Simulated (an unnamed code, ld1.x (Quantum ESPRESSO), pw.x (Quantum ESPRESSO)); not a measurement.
## At (Z = 85): does the TM potential hold in the solid?

* Element: astatine (At)
* Generator: ld1.x (Quantum ESPRESSO) 7.5
* Type: norm-conserving Troullier–Martins (Kleinman–Bylander form)
* Functional: LDA (PW92)
* Relativity: scalar-relativistic
* Frozen core: [Xe] 4f14
* Valence charge: 17
* Reference configuration: 5d10 6s2 6p4.5 (charge +0.5)
* Partial waves: 6s (bound): rc 1.70 bohr; 6p (bound): rc 1.65 bohr; 5d (bound): rc 1.30 bohr
* Local potential: the d channel
* Core correction: a·sin(br)/r model core, default radius (core density twice the valence density)

Atomic tests: cutoffs needed: 90 Ry and 140 Ry (the cutoffs (Ry, on a coarse ladder) from which the occupation-weighted sum of valence levels, in a spherical-Bessel basis at the reference potential, stays within 10 and 1 mRy of its value at 400 Ry); ghost test: ghost states, extra bound levels that the all-electron valence spectrum of the same l lacks: s at -120.6 eV, p at -28.8 eV; a true bound ghost makes a file unfit for plane-wave use (spherical-Bessel basis up to 400 Ry, 20 bohr box); largest excitation error: -527 meV (all-electron minus pseudo) for 5d9 6s2 6p5, out of 7 test configurations.

Crystal test: bcc At in pw.x 7.5, no spin, 11³ k-points, Fermi–Dirac smearing 0.01 Ry, cutoffs 170/680 Ry. The reference is all-electron LAPW (unnamed code) with the same functional, mesh and smearing; V0 and B0 come from Birch–Murnaghan fits to the pressures at five volumes. Errors are pseudo minus all-electron; Δ is the rms difference of the E(V) curves that follow from these fits, minima aligned, over ±6 % about the mean V0. Mesh and smearing are coarse, so the numbers serve the comparison and aren't converged zero-temperature values; the lattice is a test structure that the element need not adopt.

```
V (Å³/atom)  P all-electron (GPa)  P pseudo (GPa)
     34.357                  1.84          -12.01
     35.261                  0.77          -12.21
     36.165                 -0.14          -12.33
     37.069                 -0.92          -12.40
     37.973                 -1.58          -12.40
```

All-electron: a0 = 4.161 Å (V0 = 36.01 Å³/atom), B0 = 34.5 GPa.

Pseudopotential: mean pressure error (GPa): -12.27. The pressure does not cross zero within the volumes sampled, so no fit is given. This is a poor potential for the solid. Note: ghost states, extra bound levels that the all-electron valence spectrum of the same l lacks: s at -120.6 eV, p at -28.8 eV. A true bound ghost makes a file unfit for plane-wave use.

Problem. At the middle volume, how do free energy and pressure move when the wave cutoff is lowered (ecutrho kept at four times it)?

Solution.

```csv
cutoff (Ry),shift of F (meV/atom),shift of P (GPa)
76,+390.3,-5.73
102,+34.0,-1.21
136,+1.5,+0.01
```

Input at the middle volume:

```
&control
  calculation='scf', prefix='x', pseudo_dir='./', outdir='./tmp', tstress=.true., disk_io='low'
/
&system
  ibrav=0, nat=1, ntyp=1, ecutwfc=170, ecutrho=680, nbnd=17,
  occupations='smearing', smearing='fd', degauss=0.01
/
&electrons
  conv_thr=1e-09, mixing_beta=0.4, electron_maxstep=70
/
ATOMIC_SPECIES
At 1.0 At.UPF
CELL_PARAMETERS angstrom
  -2.08325689 2.08325689 2.08325689
  2.08325689 -2.08325689 2.08325689
  2.08325689 2.08325689 -2.08325689
ATOMIC_POSITIONS crystal
At 0.0000 0.0000 0.0000
K_POINTS automatic
11 11 11 0 0 0
```

```bash
pw.x < At.scf.in > At.scf.out
```

Lines of the output:

```
Message from routine setup:
     using ibrav=0 with symmetry is DISCOURAGED, use correct ibrav instead
     lattice parameter (alat)  =       6.8187  a.u.
     unit-cell volume          =     244.0535 (a.u.)^3
     number of electrons       =        17.00
     number of Kohn-Sham states=           17
     kinetic-energy cutoff     =     170.0000  Ry
     charge density cutoff     =     680.0000  Ry
     scf convergence threshold =      1.0E-09
     Exchange-correlation= PW
     number of k points=    56  Fermi-Dirac smearing, width (Ry)=  0.0100
     iteration #  1     ecut=   170.00 Ry     beta= 0.40
     total energy              =    -224.60178614 Ry
     estimated scf accuracy    <      37.44294656 Ry
     iteration #  2     ecut=   170.00 Ry     beta= 0.40
     total energy              =    -241.61268410 Ry
     estimated scf accuracy    <       7.84325649 Ry
     iteration #  3     ecut=   170.00 Ry     beta= 0.40
     total energy              =    -241.67238914 Ry
     estimated scf accuracy    <       1.16555622 Ry
     iteration #  4     ecut=   170.00 Ry     beta= 0.40
     total energy              =    -241.79757837 Ry
     estimated scf accuracy    <       0.06424075 Ry
     iteration #  5     ecut=   170.00 Ry     beta= 0.40
     total energy              =    -241.82690253 Ry
     estimated scf accuracy    <       0.01351805 Ry
     iteration #  6     ecut=   170.00 Ry     beta= 0.40
     total energy              =    -241.82959434 Ry
     estimated scf accuracy    <       0.00006421 Ry
     iteration #  7     ecut=   170.00 Ry     beta= 0.40
     c_bands:  1 eigenvalues not converged
     c_bands:  1 eigenvalues not converged
     c_bands:  1 eigenvalues not converged
     c_bands:  1 eigenvalues not converged
     c_bands:  1 eigenvalues not converged
     c_bands:  1 eigenvalues not converged
     total energy              =    -241.82959095 Ry
     estimated scf accuracy    <       0.00012580 Ry
     iteration #  8     ecut=   170.00 Ry     beta= 0.40
     c_bands:  1 eigenvalues not converged
     total energy              =    -241.82962376 Ry
     estimated scf accuracy    <       0.00000070 Ry
     iteration #  9     ecut=   170.00 Ry     beta= 0.40
     total energy              =    -241.82962380 Ry
     estimated scf accuracy    <       0.00000009 Ry
     iteration # 10     ecut=   170.00 Ry     beta= 0.40
     total energy              =    -241.82962382 Ry
     estimated scf accuracy    <          3.0E-09 Ry
     iteration # 11     ecut=   170.00 Ry     beta= 0.40
     the Fermi energy is     7.6982 ev
!    total energy              =    -241.82962382 Ry
     estimated scf accuracy    <          3.2E-10 Ry
     smearing contrib. (-TS)   =      -0.00442389 Ry
     The total energy is F=E-TS. E is the sum of the following terms:
     one-electron contribution =    -102.45190777 Ry
     hartree contribution      =      60.48275222 Ry
     xc contribution           =     -66.27769617 Ry
     ewald contribution        =    -133.57834821 Ry
     convergence has been achieved in  11 iterations
          total   stress  (Ry/bohr**3)                   (kbar)     P=     -123.34
```

The run at the middle volume (56 k-points, 11 iterations) took about 2.9 min on one core of a shared host (Neoverse-V1, 32 threads, 247 GiB, load 22).
